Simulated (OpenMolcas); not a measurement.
# A workflow on SiH2F (SMILES F[SiH2])

We compute a single-point energy (ROHF/STO-3G), then a single-point energy (FCI/STO-3G) of SiH2F. 

Program for the calculation: OpenMolcas 26.06.

## 1. The structure to begin with

SiH2F has 4 atoms, charge 0, and is taken as a doublet. SMILES: `F[SiH2]`. The Si2–H3 distance was set to 2.895 Å, away from the relaxed value. At this shape the atoms don't form one bonded unit as the SMILES string has it.

Bond lengths: F1–Si2 1.621 Å, Si2–H4 1.448 Å. Angles: F1–Si2–H4 104.7°.

## 2. The energy at ROHF/STO-3G (run 1)

Input file step1.inp:

```
&GATEWAY
 BASLIB
 $CurrDir
 COORD
 4
 bohr
 F      4.35272146    -0.55915484    -0.77618611
 Si     1.84365649    -2.28345434    -0.43860543
 H     -2.30533359     1.28221697    -0.49442794
 H      2.33241526    -3.78809208     1.79295325
 BASIS
 STO-3G
 GROUP
 NoSym

&SEWARD

&SCF
 UHF
 SPIN
 2
 PRORBITALS
 1 1

&RASSCF
 FILEORB
 $Project.UnaOrb
 SPIN
 2
 NACTEL
 1 0 0
 INACTIVE
 12
 RAS2
 1
 OUTORBITALS
 Canonical
 ORBLISTING
 Nothing
```

The basis set STO-3G is read from a file made from the Basis Set Exchange's data (not shown).

Command:

```
$ export MOLCAS_MEM=1860
$ pymolcas step1.inp > step1.log
```

The program printed:

```text
--- Start Module: gateway ---
[...]
--- Stop Module: gateway /rc=_RC_ALL_IS_WELL_ ---
[...]
      Basis functions           16
[...]
--- Start Module: scf ---
[...]
       Convergence after  16 Iterations
[...]
::    Total SCF energy                               -384.6319155439
[...]
      Total spin, S                                     0.5584112128
[...]
--- Stop Module: scf /rc=_RC_ALL_IS_WELL_ ---
--- Start Module: rasscf ---
[...]
      Number of active orbitals                  1
[...]
      Spin quantum number                      0.5
[...]
      Active orbitals                            1
[...]
      Number of CSFs                             1
[...]
      Number of root(s) required                 1
[...]
      Convergence after  9 iterations
[...]
      printout of CI-coefficients larger than  0.05 for root  1
      energy=    -384.630664
      conf/sym  1     Coeff  Weight
             1  u   1.00000 1.00000
      Natural orbitals and occupation numbers for root  1
      sym 1:   1.000000
      ************************************************************************************************************************
      *                                                    Final results                                                     *
[...]
::    RASSCF root number  1 Total energy:   -384.63066445
[...]
      Total electronic charge=   25.000000
      Total            charge=   -0.000000
[...]
      Dipole Moment (debye):
      Origin of the operator (angstrom)=    1.4507   -0.8321   -0.2777
                   X= -2.9116E-01               Y= -4.5328E-01               Z=  2.6440E-01           Total=  6.0012E-01
      Quadrupole Moment (debye*angstrom):
[...]
--- Stop Module: rasscf /rc=_RC_ALL_IS_WELL_ ---
[...]
```

Wall time 2.7 s (1 thread of Intel Xeon Platinum 8488C (Sapphire Rapids), shared host); peak memory 0.37 GiB.

## 3. A single-point energy at FCI/STO-3G (run 2)

Input file step2.input:

```
&GATEWAY
 BasLib=$CurrDir
 Coord
 4
 bohr
 F      4.35272146    -0.55915484    -0.77618611
 Si     1.84365649    -2.28345434    -0.43860543
 H     -2.30533359     1.28221697    -0.49442794
 H      2.33241526    -3.78809208     1.79295325
 Basis=STO-3G
 Group=NoSym

&SEWARD

&RASSCF
 FileOrb=$CurrDir/step1.RasOrb
 Spin=2
 Nactel=13 0 0
 Inactive=6
 Ras2=10
 CIRoot=3 3 1
 OrbListing=Nothing
 OrbAppear=Compact
 CIOnly
```

The basis set STO-3G is read from a file made from the Basis Set Exchange's data (not shown).

Command:

```
$ export MOLCAS_MEM=1860
$ pymolcas step2.input > step2.log
```

The program printed:

```text
--- Start Module: gateway ---
[...]
--- Stop Module: gateway /rc=_RC_ALL_IS_WELL_ ---
--- Start Module: seward ---
[...]
      Basis functions           16
--- Stop Module: seward /rc=_RC_ALL_IS_WELL_ ---
--- Start Module: rasscf ---
[...]
      Number of active orbitals                 10
[...]
      Spin quantum number                      0.5
[...]
      Active orbitals                           10
[...]
      Number of CSFs                         13860
[...]
      Number of root(s) required                 3
[...]
      printout of CI-coefficients larger than  0.05 for root  1
      energy=    -384.704255
      conf/sym  1111111111     Coeff  Weight
             1  222222u000   0.95745 0.91670
             4  22222udu00  -0.06826 0.00466
             8  222220u200   0.09383 0.00880
            38  222220u002   0.05797 0.00336
           139  222u22ud00   0.08790 0.00773
           332  2u222du200  -0.06362 0.00405
[...]
      Natural orbitals and occupation numbers for root  1
      sym 1:   1.999672   1.981466   1.996674   1.969942   1.969352   1.940904   1.000157   0.069252   0.041551   0.031029
      Natural orbitals and occupation numbers for root  2
      sym 1:   1.999488   1.988004   1.977174   1.990797   1.959360   1.290265   0.714929   1.014288   0.038893   0.026802
      Natural orbitals and occupation numbers for root  3
      sym 1:   1.999550   1.983065   1.965282   1.983842   1.948376   1.131080   0.891231   1.016727   0.046847   0.034001
      ************************************************************************************************************************
      *                                                    Final results                                                     *
[...]
::    RASSCF root number  1 Total energy:   -384.70425509
::    RASSCF root number  2 Total energy:   -384.64008732
::    RASSCF root number  3 Total energy:   -384.56736919
[...]
      Total electronic charge=   25.000000
      Total            charge=   -0.000000
[...]
      Dipole Moment (debye):
      Origin of the operator (angstrom)=    1.4507   -0.8321   -0.2777
                   X=  9.3131E-02               Y= -2.2196E-01               Z=  1.2793E-01           Total=  2.7259E-01
      Quadrupole Moment (debye*angstrom):
[...]
--- Stop Module: rasscf /rc=_RC_ALL_IS_WELL_ ---
[...]
```

It took 4.8 s on 1 thread of Intel Xeon Platinum 8488C (Sapphire Rapids), shared host; peak memory 0.37 GiB.

The roots found:

| excited state | energy (eV) |
| --- | --- |
| 1 | 1.746 |
| 2 | 3.725 |

## 4. Summary of results

```
                                                            quantity          value
                                    run 1, ROHF/STO-3G: total energy  -384.63066 Eh
                                   run 1, ROHF/STO-3G: dipole moment         0.60 D
                                     run 2, FCI/STO-3G: total energy  -384.70426 Eh
run 2, FCI/STO-3G: lowest excitation energy within this active space        1.75 eV
```

In words: Excitation energies in a minimal basis are rough.
